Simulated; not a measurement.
# CH3FOS2: two torsions

A grid of calculations on CH3FOS2, SMILES OC(F)(S)S, to see where the energy is lowest and how it rises around there.

The runs use an electronic-structure code; RKS r2SCAN-D4/def2-SVP.

### 1 The starting structure

SMILES `OC(F)(S)S`, 8 atoms, charge 0, spin multiplicity 1.

Atoms are counted from 1 here; the program's logs count them from 0.

Bond lengths: O1–C2 1.368 Å, O1–H6 0.982 Å, C2–F3 1.384 Å, C2–S4 1.838 Å, C2–S5 1.863 Å, S4–H7 1.361 Å, S5–H8 1.361 Å. Angles: C2–O1–H6 107.2°, O1–C2–F3 111.2°, O1–C2–S4 110.0°, O1–C2–S5 108.1°, F3–C2–S4 104.2°, F3–C2–S5 108.5°, S4–C2–S5 114.8°, C2–S4–H7 94.0°, C2–S5–H8 95.1°.

Geometry (Å):

```
O     0.3646    1.2386    0.7347
C     0.3298    0.0315    0.0915
F     1.3737   -0.7819    0.4967
S     0.6171    0.2706   -1.7082
S    -1.2764   -0.8077    0.5219
H     0.1434    1.0719    1.6764
H    -0.5494    0.9445   -1.9023
H    -0.9105   -2.0246    0.0334
```

This geometry comes from a loose relaxation at PBE in a small basis, which is not shown.

### 2 Relaxing the molecule

Input file input.yaml:

```yaml
crystal:
  periodic: [false, false, false]
  atoms:
    - { symbol: O, position_ang: [0.36461, 1.238554, 0.734719] }
    - { symbol: C, position_ang: [0.329769, 0.03154, 0.091457] }
    - { symbol: F, position_ang: [1.373722, -0.781869, 0.496731] }
    - { symbol: S, position_ang: [0.617059, 0.270562, -1.708154] }
    - { symbol: S, position_ang: [-1.276413, -0.807685, 0.521898] }
    - { symbol: H, position_ang: [0.143407, 1.071859, 1.676353] }
    - { symbol: H, position_ang: [-0.549449, 0.94449, -1.902292] }
    - { symbol: H, position_ang: [-0.910505, -2.024551, 0.033387] }
basis:
  gaussian: { orbitals: def2-SVP }
hamiltonian:
  xc: r2scan
  dispersion: d4
output:
  forces: true
relax:
  f_tol: 0.003
  max_steps: 120
```

Started as:

```
$ dft run input.yaml --threads 1 --pin off --max-ram 2560MiB --backend cpu --events-out ev --progress --plain --runs-dir out
```

Standard output:

```text
Warning: RAYON_NUM_THREADS=1 ignored (pool sized by the plan → 1); use --threads N
The last accepted step is kept in <dir> (removed where the run ends without a failure and the disk answers)
Engine: dft, aarch64-unknown-linux-gnu
Functional definition: r2SCAN
  parameter k0 = 0.174
  parameter k1 = 0.065
  parameter a1 = 4.9479
  exchange = r2scan_x(k0 = k0, k1 = k1, a1 = a1)
  correlation = r2scan_c
1033 factors; their error is unknown
mean field evaluation 1: about -27501.7120 eV, gradient 4.3e1 eV
mean field evaluation 2: about -27495.9673 eV, gradient 7.1e1 eV
mean field evaluation 4: about -27504.7407 eV, gradient 2.7e0 eV
mean field evaluation 8: about -27504.7529 eV, gradient 6.0e-2 eV
mean field evaluation 16: about -27504.6887 eV, gradient 1.3e-4 eV
mean field -27504.68870501 eV, -1010.7786665617 hartree, gradient 1.6e-5 eV, S^2 0.000000; 0 other end points of the search recorded, 0 dependent functions left out
the calculation of the forces begins
reference -27504.68871221 eV, -1010.7786668261 hartree; 29, 29 occupied and 64, 64 virtual orbitals, 1033 factors
relax step   1: F+E_penalty+E_count = -27504.73557851 eV  Δ(F+E_penalty+E_count) = +0.000e0 eV  max|allowed force component| = 4.053e-1 eV/Å  Δτ_max = 0.0000 Å  (28 SCF iters, accepted)
these checks for a lower state are left out or cut short: starts, cluster_reference, orbital_swaps, neighbouring_geometries, increment
1033 factors; their error is unknown
mean field -27504.69761788 eV, -1010.7789941036 hartree, gradient 9.2e-6 eV, S^2 0.000000; 0 other end points of the search recorded, 0 dependent functions left out
the calculation of the forces begins
reference -27504.69762505 eV, -1010.7789943669 hartree; 29, 29 occupied and 64, 64 virtual orbitals, 1033 factors
relax step   2: F+E_penalty+E_count = -27504.74451956 eV  Δ(F+E_penalty+E_count) = -8.941e-3 eV  max|allowed force component| = 1.463e-1 eV/Å  Δτ_max = 0.0111 Å  (31 SCF iters, accepted)
these checks for a lower state are left out or cut short: starts, cluster_reference, orbital_swaps, neighbouring_geometries, increment
1033 factors; their error is unknown
mean field evaluation 32: about -27504.6992 eV, gradient 9.0e-6 eV
mean field -27504.69919541 eV, -1010.7790520765 hartree, gradient 9.0e-6 eV, S^2 0.000000; 0 other end points of the search recorded, 0 dependent functions left out
the calculation of the forces begins
reference -27504.69920256 eV, -1010.7790523392 hartree; 29, 29 occupied and 64, 64 virtual orbitals, 1033 factors
relax step   3: F+E_penalty+E_count = -27504.74612235 eV  Δ(F+E_penalty+E_count) = -1.603e-3 eV  max|allowed force component| = 2.747e-2 eV/Å  Δτ_max = 0.0116 Å  (31 SCF iters, accepted)
these checks for a lower state are left out or cut short: starts, cluster_reference, orbital_swaps, neighbouring_geometries, increment
1033 factors; their error is unknown
mean field -27504.69932296 eV, -1010.7790567641 hartree, gradient 9.0e-6 eV, S^2 0.000000; 0 other end points of the search recorded, 0 dependent functions left out
the calculation of the forces begins
reference -27504.69933011 eV, -1010.7790570268 hartree; 29, 29 occupied and 64, 64 virtual orbitals, 1033 factors
relax step   4: F+E_penalty+E_count = -27504.74624959 eV  Δ(F+E_penalty+E_count) = -1.272e-4 eV  max|allowed force component| = 7.844e-3 eV/Å  Δτ_max = 0.0050 Å  (31 SCF iters, accepted)
these checks for a lower state are left out or cut short: starts, cluster_reference, orbital_swaps, neighbouring_geometries, increment
1033 factors; their error is unknown
mean field -27504.69935958 eV, -1010.7790581099 hartree, gradient 2.7e-5 eV, S^2 0.000000; 0 other end points of the search recorded, 0 dependent functions left out
the calculation of the forces begins
reference -27504.69936673 eV, -1010.7790583725 hartree; 29, 29 occupied and 64, 64 virtual orbitals, 1033 factors
relax step   5: F+E_penalty+E_count = -27504.74628542 eV  Δ(F+E_penalty+E_count) = -3.582e-5 eV  max|allowed force component| = 3.818e-3 eV/Å  Δτ_max = 0.0039 Å  (23 SCF iters, accepted)
these checks for a lower state are left out or cut short: starts, cluster_reference, orbital_swaps, neighbouring_geometries, increment
1033 factors; their error is unknown
mean field -27504.69936984 eV, -1010.7790584867 hartree, gradient 2.3e-5 eV, S^2 0.000000; 0 other end points of the search recorded, 0 dependent functions left out
the calculation of the forces begins
reference -27504.69937698 eV, -1010.7790587493 hartree; 29, 29 occupied and 64, 64 virtual orbitals, 1033 factors
relax step   6: F+E_penalty+E_count = -27504.74629632 eV  Δ(F+E_penalty+E_count) = -1.090e-5 eV  max|allowed force component| = 1.456e-3 eV/Å  Δτ_max = 0.0037 Å  (23 SCF iters, accepted)
1033 factors; their error is unknown
mean field evaluation 64: about -27504.6994 eV, gradient 4.5e-2 eV
mean field -27504.69936984 eV, -1010.7790584867 hartree, gradient 2.3e-5 eV, S^2 0.000000; 1 other end points of the search recorded, 0 dependent functions left out
the calculation of the forces begins
reference -27504.69937698 eV, -1010.7790587493 hartree; 29, 29 occupied and 64, 64 virtual orbitals, 1033 factors
Total energy: -27504.74630346 eV, -1010.7807832657 hartree
Atom 0 at     0.352261     1.233128     0.726413 Å, force     0.000355    -0.000044     0.000056 eV/Å
Atom 1 at     0.321685     0.028188     0.093280 Å, force    -0.001456     0.001121     0.000669 eV/Å
Atom 2 at     1.365122    -0.767565     0.504961 Å, force    -0.000155    -0.000026     0.000747 eV/Å
Atom 3 at     0.606027     0.255276    -1.698756 Å, force     0.000012     0.000247    -0.000935 eV/Å
Atom 4 at    -1.265953    -0.818845     0.532318 Å, force     0.000895    -0.000813    -0.000525 eV/Å
Atom 5 at     0.160438     1.077218     1.667261 Å, force     0.000480    -0.000575    -0.000528 eV/Å
Atom 6 at    -0.536920     0.948102    -1.891174 Å, force     0.000220    -0.000255     0.000215 eV/Å
Atom 7 at    -0.910459    -2.012601     0.009795 Å, force    -0.000352     0.000346     0.000301 eV/Å
Dipole moment:    -0.268382    -0.025513     0.139249 e Å
```

Run time: 39 s. Hardware: 1 thread of Arm Neoverse V2, shared host; peak memory 0.16 GiB.

Relaxation path:

```
step  energy from step 1 (eV)  largest force component (eV/Å)
   1                   0.0000                          0.4053
   2                  -0.0089                          0.1463
   3                  -0.0105                          0.0275
   4                  -0.0107                          0.0078
   5                  -0.0107                          0.0038
   6                  -0.0107                          0.0015
```

Bond lengths before and after, largest changes first:

```
 bond  before (Å)  after (Å)  change (Å)
S4–H7       1.361      1.350      -0.011
S5–H8       1.361      1.351      -0.011
C2–S5       1.863      1.852      -0.010
C2–S4       1.838      1.829      -0.009
C2–F3       1.384      1.375      -0.009
O1–H6       0.982      0.973      -0.009
O1–C2       1.368      1.361      -0.007
```

### 3 Plan of the scan

- dihedral O1–C2–S5–H8: 10 values from −180 to 144 °, periodic
- dihedral O1–C2–S4–H7: 10 values from −180 to 144 °, periodic

Nothing else is relaxed (all other coordinates rigid). Energies count from the relaxed molecule at the same level. Points are written as (first, second).

Of the runs on the grid, 3 are shown in the steps below; the others differ only in the two coordinates.

### 4 Grid point (36°, 36°)

Input file input.yaml:

```yaml
crystal:
  periodic: [false, false, false]
  atoms:
    - { symbol: O, position_ang: [0.352261, 1.233128, 0.726413] }
    - { symbol: C, position_ang: [0.321685, 0.028188, 0.09328] }
    - { symbol: F, position_ang: [1.365122, -0.767565, 0.504961] }
    - { symbol: S, position_ang: [0.606027, 0.255276, -1.698756] }
    - { symbol: S, position_ang: [-1.265953, -0.818845, 0.532318] }
    - { symbol: H, position_ang: [0.160438, 1.077218, 1.667261] }
    - { symbol: H, position_ang: [1.488285, 1.263473, -1.52987] }
    - { symbol: H, position_ang: [-2.00099, 0.314141, 0.555217] }
basis:
  gaussian: { orbitals: def2-SVP }
hamiltonian:
  xc: r2scan
  dispersion: d4
output:
  forces: true
```

Started as:

```
$ dft run input.yaml --threads 1 --pin off --max-ram 2560MiB --backend cpu --events-out ev --progress --plain --runs-dir out
```

Standard output:

```text
Warning: RAYON_NUM_THREADS=1 ignored (pool sized by the plan → 1); use --threads N
Engine: dft, aarch64-unknown-linux-gnu
Functional definition: r2SCAN
  parameter k0 = 0.174
  parameter k1 = 0.065
  parameter a1 = 4.9479
  exchange = r2scan_x(k0 = k0, k1 = k1, a1 = a1)
  correlation = r2scan_c
1033 factors; their error is unknown
mean field evaluation 1: about -27501.5926 eV, gradient 4.3e1 eV
mean field evaluation 2: about -27495.8389 eV, gradient 7.1e1 eV
mean field evaluation 4: about -27504.6573 eV, gradient 2.7e0 eV
mean field evaluation 8: about -27504.6722 eV, gradient 7.5e-2 eV
mean field evaluation 16: about -27504.6082 eV, gradient 6.8e-5 eV
mean field -27504.60815045 eV, -1010.7757062362 hartree, gradient 1.3e-5 eV, S^2 0.000000; 0 other end points of the search recorded, 0 dependent functions left out
the calculation of the forces begins
reference -27504.60815763 eV, -1010.7757064998 hartree; 29, 29 occupied and 64, 64 virtual orbitals, 1033 factors
Total energy: -27504.65481996 eV, -1010.7774213088 hartree
Atom 0 at     0.352261     1.233128     0.726413 Å, force     0.390896     0.374461    -0.042702 eV/Å
Atom 1 at     0.321685     0.028188     0.093280 Å, force     0.240006     0.324299    -0.138805 eV/Å
Atom 2 at     1.365122    -0.767565     0.504961 Å, force    -0.387245    -0.214358     0.660435 eV/Å
Atom 3 at     0.606027     0.255276    -1.698756 Å, force    -0.692464     0.156645    -0.238111 eV/Å
Atom 4 at    -1.265953    -0.818845     0.532318 Å, force     0.172325    -0.626707    -0.149644 eV/Å
Atom 5 at     0.160438     1.077218     1.667261 Å, force     0.055852    -0.056917    -0.032888 eV/Å
Atom 6 at     1.488285     1.263473    -1.529870 Å, force     0.079557    -0.018470     0.123297 eV/Å
Atom 7 at    -2.000990     0.314141     0.555217 Å, force     0.141073     0.061046    -0.181582 eV/Å
Dipole moment:    -0.145579     0.371502     0.294239 e Å
```

It took 5.9 s on 1 thread of Arm Neoverse V2, shared host; peak memory 0.14 GiB.

That is 2.1 kcal/mol from the zero.

### 5 Point (−180°, −36°)

input.yaml, as its differences from that of step 4:

```diff
@@ -9,4 +9,4 @@
     - { symbol: H, position_ang: [0.160438, 1.077218, 1.667261] }
-    - { symbol: H, position_ang: [1.488285, 1.263473, -1.52987] }
-    - { symbol: H, position_ang: [-2.00099, 0.314141, 0.555217] }
+    - { symbol: H, position_ang: [-0.070552, 1.42241, -1.75707] }
+    - { symbol: H, position_ang: [-1.017252, -1.923394, -0.204282] }
 basis:
```

Started as:

```
$ dft run input.yaml --threads 1 --pin off --max-ram 2560MiB --backend cpu --events-out ev --progress --plain --runs-dir out
```

Standard output:

```text
Warning: RAYON_NUM_THREADS=1 ignored (pool sized by the plan → 1); use --threads N
Engine: dft, aarch64-unknown-linux-gnu
Functional definition: r2SCAN
  parameter k0 = 0.174
  parameter k1 = 0.065
  parameter a1 = 4.9479
  exchange = r2scan_x(k0 = k0, k1 = k1, a1 = a1)
  correlation = r2scan_c
1033 factors; their error is unknown
mean field evaluation 1: about -27501.6860 eV, gradient 4.3e1 eV
mean field evaluation 2: about -27496.5579 eV, gradient 6.9e1 eV
mean field evaluation 4: about -27504.7035 eV, gradient 2.4e0 eV
mean field evaluation 8: about -27504.7152 eV, gradient 4.9e-2 eV
mean field evaluation 16: about -27504.6512 eV, gradient 1.2e-4 eV
mean field -27504.65117116 eV, -1010.7772872179 hartree, gradient 1.6e-5 eV, S^2 0.000000; 0 other end points of the search recorded, 0 dependent functions left out
the calculation of the forces begins
reference -27504.65117815 eV, -1010.7772874750 hartree; 29, 29 occupied and 64, 64 virtual orbitals, 1033 factors
Total energy: -27504.69800148 eV, -1010.7790082005 hartree
Atom 0 at     0.352261     1.233128     0.726413 Å, force     0.018102     0.031713     0.020308 eV/Å
Atom 1 at     0.321685     0.028188     0.093280 Å, force     0.040711    -0.025497     0.003053 eV/Å
Atom 2 at     1.365122    -0.767565     0.504961 Å, force    -0.067365    -0.101537     0.060185 eV/Å
Atom 3 at     0.606027     0.255276    -1.698756 Å, force     0.071035     0.142973    -0.066984 eV/Å
Atom 4 at    -1.265953    -0.818845     0.532318 Å, force     0.006775     0.011289    -0.048074 eV/Å
Atom 5 at     0.160438     1.077218     1.667261 Å, force     0.017093     0.022417    -0.022080 eV/Å
Atom 6 at    -0.070552     1.422410    -1.757070 Å, force    -0.091825    -0.061305     0.002203 eV/Å
Atom 7 at    -1.017252    -1.923394    -0.204282 Å, force     0.005474    -0.020052     0.051388 eV/Å
Dipole moment:    -0.219952     0.070895     0.127742 e Å
```

It took 6.2 s on 1 thread of Arm Neoverse V2, shared host; peak memory 0.14 GiB.

Energy on the map's scale: 1.1 kcal/mol.

### 6 The run at (−180°, −72°)

input.yaml, as its differences from that of step 5:

```diff
@@ -9,3 +9,3 @@
     - { symbol: H, position_ang: [0.160438, 1.077218, 1.667261] }
-    - { symbol: H, position_ang: [-0.070552, 1.42241, -1.75707] }
+    - { symbol: H, position_ang: [-0.606506, 0.806746, -1.920128] }
     - { symbol: H, position_ang: [-1.017252, -1.923394, -0.204282] }
```

Started as:

```
$ dft run input.yaml --threads 1 --pin off --max-ram 2560MiB --backend cpu --events-out ev --progress --plain --runs-dir out
```

Standard output:

```text
Warning: RAYON_NUM_THREADS=1 ignored (pool sized by the plan → 1); use --threads N
Engine: dft, aarch64-unknown-linux-gnu
Functional definition: r2SCAN
  parameter k0 = 0.174
  parameter k1 = 0.065
  parameter a1 = 4.9479
  exchange = r2scan_x(k0 = k0, k1 = k1, a1 = a1)
  correlation = r2scan_c
1033 factors; their error is unknown
mean field evaluation 1: about -27501.6772 eV, gradient 4.3e1 eV
mean field evaluation 2: about -27496.2259 eV, gradient 7.0e1 eV
mean field evaluation 4: about -27504.7385 eV, gradient 2.6e0 eV
mean field evaluation 8: about -27504.7506 eV, gradient 5.7e-2 eV
mean field evaluation 16: about -27504.6866 eV, gradient 1.2e-4 eV
mean field -27504.68656795 eV, -1010.7785880258 hartree, gradient 1.7e-5 eV, S^2 0.000000; 0 other end points of the search recorded, 0 dependent functions left out
the calculation of the forces begins
reference -27504.68657496 eV, -1010.7785882835 hartree; 29, 29 occupied and 64, 64 virtual orbitals, 1033 factors
Total energy: -27504.73357885 eV, -1010.7803156449 hartree
Atom 0 at     0.352261     1.233128     0.726413 Å, force     0.024344    -0.029708     0.076305 eV/Å
Atom 1 at     0.321685     0.028188     0.093280 Å, force    -0.047077    -0.045811    -0.028340 eV/Å
Atom 2 at     1.365122    -0.767565     0.504961 Å, force     0.039279     0.058172     0.018516 eV/Å
Atom 3 at     0.606027     0.255276    -1.698756 Å, force    -0.061823    -0.039820    -0.008748 eV/Å
Atom 4 at    -1.265953    -0.818845     0.532318 Å, force    -0.018503     0.029357    -0.123704 eV/Å
Atom 5 at     0.160438     1.077218     1.667261 Å, force     0.027392     0.024375     0.007415 eV/Å
Atom 6 at    -0.606506     0.806746    -1.920128 Å, force     0.019100     0.039544    -0.005356 eV/Å
Atom 7 at    -1.017252    -1.923394    -0.204282 Å, force     0.017289    -0.036109     0.063913 eV/Å
Dipole moment:    -0.294162    -0.030585     0.104090 e Å
```

Run time: 5.8 s. Hardware: 1 thread of Arm Neoverse V2, shared host; peak memory 0.14 GiB.

Energy on the map's scale: 0.29 kcal/mol.

### 7 The map

100 points were computed. Energies in kcal/mol, from the relaxed molecule at the same level:

| dihedral O1–C2–S4–H7 (°) ↓, dihedral O1–C2–S5–H8 (°) → | −180 | −144 | −108 | −72 | −36 | 0 | 36 | 72 | 108 | 144 |
| --- | --- | --- | --- | --- | --- | --- | --- | --- | --- | --- |
| 144 | 2.6 | 3.1 | 4.2 | 4.3 | 5.9 | 6.5 | 3.9 | 3.1 | 4.6 | 4.4 |
| 108 | 1.9 | 2.8 | 5.3 | 5.9 | 6.3 | 5.9 | 3.9 | 4.0 | 5.6 | 4.3 |
| 72 | 0.7 | 0.8 | 3.7 | 5.7 | 6.5 | 4.8 | 2.0 | 2.4 | 4.9 | 3.9 |
| 36 | 1.8 | 1.0 | 2.7 | 5.0 | 7.3 | 6.1 | 2.1 | 1.8 | 4.6 | 4.6 |
| 0 | 2.8 | 2.5 | 3.3 | 4.3 | 6.9 | 7.3 | 3.7 | 2.6 | 4.6 | 4.8 |
| −36 | 1.1 | 1.8 | 3.2 | 3.4 | 4.8 | 5.5 | 3.3 | 2.7 | 4.0 | 3.2 |
| −72 | 0.3 | 1.0 | 3.3 | 3.9 | 4.7 | 4.5 | 2.7 | 3.5 | 5.3 | 3.2 |
| −108 | 2.4 | 2.1 | 4.4 | 5.9 | 7.0 | 6.1 | 3.6 | 4.8 | 8.9 | 6.8 |
| −144 | 4.0 | 2.6 | 3.8 | 5.5 | 7.7 | 6.9 | 3.4 | 3.3 | 7.3 | 8.4 |
| −180 | 3.0 | 2.1 | 2.7 | 3.7 | 6.1 | 6.3 | 2.7 | 1.8 | 4.3 | 5.3 |

On the same grid, largest force on an atom (eV/Å):

```csv
"dihedral O1–C2–S4–H7 (°) ↓, dihedral O1–C2–S5–H8 (°) →",−180,−144,−108,−72,−36,0,36,72,108,144
144,0.62,0.68,0.70,0.84,0.80,0.59,0.76,0.79,0.69,0.63
108,0.56,0.62,0.66,0.92,0.91,0.57,0.66,0.76,0.64,0.60
72,0.71,0.69,0.77,1.00,1.03,0.78,0.68,0.79,0.70,0.73
36,0.74,0.75,0.81,0.97,0.99,0.79,0.80,0.91,0.80,0.72
0,0.48,0.57,0.62,0.86,0.86,0.68,0.75,0.84,0.69,0.48
−36,0.17,0.29,0.58,0.82,0.80,0.61,0.76,0.79,0.64,0.35
−72,0.13,0.24,0.53,0.85,0.84,0.61,0.70,0.79,0.64,0.38
−108,0.37,0.43,0.55,0.84,0.85,0.64,0.68,0.79,0.68,0.41
−144,0.61,0.71,0.75,0.83,0.83,0.63,0.78,0.89,0.77,0.64
−180,0.71,0.72,0.77,0.83,0.81,0.65,0.78,0.87,0.74,0.73
```

The dipole moment (D) at each point:

| dihedral O1–C2–S4–H7 (°) ↓, dihedral O1–C2–S5–H8 (°) → | −180 | −144 | −108 | −72 | −36 | 0 | 36 | 72 | 108 | 144 |
| --- | --- | --- | --- | --- | --- | --- | --- | --- | --- | --- |
| 144 | 1.49 | 1.91 | 2.11 | 1.96 | 1.78 | 1.65 | 1.31 | 0.88 | 0.71 | 1.03 |
| 108 | 1.30 | 1.82 | 2.14 | 2.13 | 1.99 | 1.83 | 1.45 | 0.87 | 0.35 | 0.70 |
| 72 | 1.06 | 1.65 | 2.08 | 2.28 | 2.30 | 2.23 | 1.91 | 1.38 | 0.77 | 0.52 |
| 36 | 0.97 | 1.50 | 2.00 | 2.35 | 2.58 | 2.63 | 2.38 | 1.93 | 1.37 | 0.85 |
| 0 | 1.08 | 1.41 | 1.90 | 2.32 | 2.68 | 2.88 | 2.72 | 2.34 | 1.84 | 1.27 |
| −36 | 1.27 | 1.43 | 1.82 | 2.21 | 2.59 | 2.87 | 2.79 | 2.46 | 2.03 | 1.53 |
| −72 | 1.51 | 1.60 | 1.85 | 2.13 | 2.47 | 2.74 | 2.70 | 2.40 | 2.03 | 1.67 |
| −108 | 1.75 | 1.89 | 2.00 | 2.11 | 2.34 | 2.58 | 2.55 | 2.27 | 1.97 | 1.74 |
| −144 | 1.77 | 2.02 | 2.11 | 2.05 | 2.10 | 2.24 | 2.18 | 1.95 | 1.71 | 1.63 |
| −180 | 1.64 | 1.97 | 2.08 | 1.93 | 1.85 | 1.86 | 1.66 | 1.41 | 1.25 | 1.35 |

Energy (kcal/mol) at eleven even steps along the easiest path on the interpolated surface, from its minimum near (−180°, −72°): 0.1, 0.3, 1.0, 1.5, 2.2, 2.4, 2.2, 1.5, 1.0, 0.4, 0.2.

### 8 Results

| quantity | value |
| --- | --- |
| lowest point | (−180°, −72°), 0.29 kcal/mol |
| highest computed point | (108°, −108°), 8.6 kcal/mol above the lowest |
| largest force on an atom (eV/Å) | 0.13 at (−180°, −72°) to 1.03 at (−36°, 72°); 0.13 at the lowest point |
| dipole moment (D) | 0.35 at (108°, 108°) to 2.88 at (0°, 0°); 1.51 at the lowest point |
| time for the whole task | 11 min on 1 thread, shared host |

In words: The lowest computed point is at (−180°, −72°), 0.29 kcal/mol from the relaxed molecule at the same level. Higher local minima lie near (−180°, 72°) (0.42 kcal/mol above the lowest at that grid point); (72°, 36°) (1.5 kcal/mol above the lowest at that grid point); (72°, −180°) (1.5 kcal/mol above the lowest at that grid point). The highest computed point, (108°, −108°), lies 8.6 kcal/mol above the lowest. On the interpolated surface the easiest way out of the lowest well to the well at (−180°, 72°) passes a barrier of about 2.4 kcal/mol. Round the minimum the valley is somewhat tilted: raising dihedral O1–C2–S5–H8 shifts the best value of dihedral O1–C2–S4–H7 downwards (coupling k₁₂/√(k₁₁k₂₂) about 0.2).
